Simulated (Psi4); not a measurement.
**P2H2 (phosphanylidenephosphane): PBE/6-31G(d) (spherical functions, sweep point 3)**

What is the vertical ionisation energy of P2H2 (phosphanylidenephosphane) at PBE/6-31G* (spherical functions, sweep point 3)? 

The calculation is run with Psi4 1.11.

## Step 1: The system as given

The species is P2H2 (4 atoms), meant as a singlet with charge 0. As SMILES, `[H]/P=P/[H]`. The coordinates come from a GFN2-xTB relaxation.

Bond lengths: P1–P2 2.016 Å, P1–H3 1.403 Å, P2–H4 1.403 Å. Angles: P1–P2–H4 94.8°, P2–P1–H3 94.8°.

## Step 2: A single-point energy at PBE/6-31G(d) (spherical functions, sweep point 3)

h2p2.in

```
memory 1600 mb

molecule geom {
  P     -0.024370    -1.003630     0.088350
  P      0.024420     1.003540    -0.088260
  H      1.037260    -1.067570     1.003320
  H     -1.037310     1.067660    -1.003410
  units angstrom
  symmetry c1
}

set {
  puream               true
  scf_type             pk
  dft_radial_points    99
  dft_spherical_points 590
}

e_tot, wfn = energy('pbe/6-31G*', return_wfn=True)
print_variables()
```

Command:

```console
$ psi4 h2p2.in h2p2.out -n 1
```

h2p2.out:

```text
[...]
  Running in c1 symmetry.
[...]
  Nuclear repulsion =   76.759456495580409
[...]
  Multiplicity = 1
[...]
  Nalpha       = 16
  Nbeta        = 16
[...]
    Number of basis functions: 40
[...]
   @RKS iter   1:  -683.44701273392388   -1.36490e-01   7.15678e-03 DIIS/ADIIS
[...]
   @RKS iter   8:  -683.51561731261427   -2.71484e-10   1.56412e-07 DIIS
[...]
    Orbital Energies [Eh]
    ---------------------
    Doubly Occupied:
       1A    -76.314676     2A    -76.314619     3A     -6.320872
       4A     -6.320790     5A     -4.538879     6A     -4.538831
       7A     -4.537286     8A     -4.536821     9A     -4.533998
      10A     -4.533484    11A     -0.638613    12A     -0.501436
      13A     -0.328383    14A     -0.326587    15A     -0.255182
      16A     -0.230004
[...]
  @RKS Final Energy:  -683.51561731261427
   => Energetics <=
    Nuclear Repulsion Energy =             76.7594564955804088
    One-Electron Energy =               -1097.8054452846909044
    Two-Electron Energy =                 384.4132433110796683
    DFT Exchange-Correlation Energy =     -46.8828718345833764
    Empirical Dispersion Energy =           0.0000000000000000
    VV10 Nonlocal Energy =                  0.0000000000000000
    Total Energy =                       -683.5156173126142676
[...]
 Multipole Moments:
 ------------------------------------------------------------------------------------
     Multipole            Electronic (a.u.)      Nuclear  (a.u.)        Total (a.u.)
 ------------------------------------------------------------------------------------
 L = 1.  Multiply by 2.5417464519 to convert [e a0] to [Debye]
 Dipole X            :          0.0001520           -0.0000937            0.0000584
 Dipole Y            :         -0.0001988            0.0001686           -0.0000302
 Dipole Z            :          0.0002220           -0.0001686            0.0000534
 Magnitude           :                                                    0.0000846
[...]
```

It took 6.9 s on 1 thread of AMD EPYC 7R43 (Zen 3), shared host; peak memory 0.45 GiB.

## Step 3: The doublet cation at the same level

job.dat

```
memory 1.6 GB

molecule {
  1 2
  P     -0.024370    -1.003630     0.088350
  P      0.024420     1.003540    -0.088260
  H      1.037260    -1.067570     1.003320
  H     -1.037310     1.067660    -1.003410
  units angstrom
  symmetry c1
}

set basis 6-31G*
set reference uks
set puream true
set scf_type pk
set dft_radial_points 99
set dft_spherical_points 590
set maxiter 150

energy('pbe')
print_variables()
```

Command:

```console
$ psi4 -i job.dat -o job.out -n 1
```

job.out:

```text
[...]
  Running in c1 symmetry.
[...]
  Nuclear repulsion =   76.759456495580409
[...]
  Multiplicity = 2
[...]
  Nalpha       = 16
  Nbeta        = 15
[...]
    Number of basis functions: 40
[...]
   @UKS iter   1:  -683.14246523205395    1.68058e-01   4.46215e-03 DIIS/ADIIS
[...]
   @UKS iter   8:  -683.16466596129715   -4.50746e-08   6.80234e-07 DIIS
[...]
   @S^2 Observed:                7.539236585E-01
[...]
    Orbital Energies [Eh]
    ---------------------
    Alpha Occupied:
       1A    -76.604702     2A    -76.604645     3A     -6.608188
       4A     -6.608107     5A     -4.827598     6A     -4.826754
       7A     -4.824504     8A     -4.824452     9A     -4.821990
      10A     -4.821855    11A     -0.906915    12A     -0.767499
      13A     -0.598950    14A     -0.586228    15A     -0.513399
      16A     -0.506300
    Alpha Virtual:
      17A     -0.388607    18A     -0.254132    19A     -0.229513
      20A     -0.182519    21A     -0.031870    22A     -0.002666
      23A      0.025760    24A      0.050068    25A      0.057353
[...]
  @UKS Final Energy:  -683.16466596129715
   => Energetics <=
    Nuclear Repulsion Energy =             76.7594564955804088
    One-Electron Energy =               -1088.9565900847283046
    Two-Electron Energy =                 375.6129919373408939
    DFT Exchange-Correlation Energy =     -46.5805243094900661
    Empirical Dispersion Energy =           0.0000000000000000
    VV10 Nonlocal Energy =                  0.0000000000000000
    Total Energy =                       -683.1646659612971462
[...]
 Multipole Moments:
 ------------------------------------------------------------------------------------
     Multipole            Electronic (a.u.)      Nuclear  (a.u.)        Total (a.u.)
 ------------------------------------------------------------------------------------
 L = 1.  Multiply by 2.5417464519 to convert [e a0] to [Debye]
 Dipole X            :          0.0001086           -0.0000937            0.0000149
 Dipole Y            :         -0.0001210            0.0001686            0.0000476
 Dipole Z            :          0.0001175           -0.0001686           -0.0000512
 Magnitude           :                                                    0.0000715
[...]
```

Run time: 9.3 s. Hardware: 1 thread of AMD EPYC 7R43 (Zen 3), shared host; peak memory 0.45 GiB.

## Step 4: Results

At PBE/6-31G* (spherical functions, sweep point 3):

| quantity | value |
| --- | --- |
| singlet P2H2: total energy | -683.51562 Eh |
| singlet P2H2: dipole moment | 0.00 D |
| singlet P2H2: HOMO energy | -6.26 eV |
| singlet P2H2: LUMO energy | -3.65 eV |
| singlet P2H2: HOMO–LUMO gap | 2.61 eV |
| doublet cation: total energy | -683.16467 Eh |
| doublet cation: HOMO energy (highest over α and β) | -13.60 eV |
| doublet cation: LUMO energy (lowest over α and β) | -12.82 eV |
| doublet cation: ⟨S²⟩ | 0.754 |
| vertical ionisation energy (to the doublet cation) | 9.550 eV |

**Reading.** The vertical ionisation energy comes to 9.55 eV (921 kJ/mol). The negative HOMO energy of the first species, 6.26 eV, lies 3.29 eV below that difference.
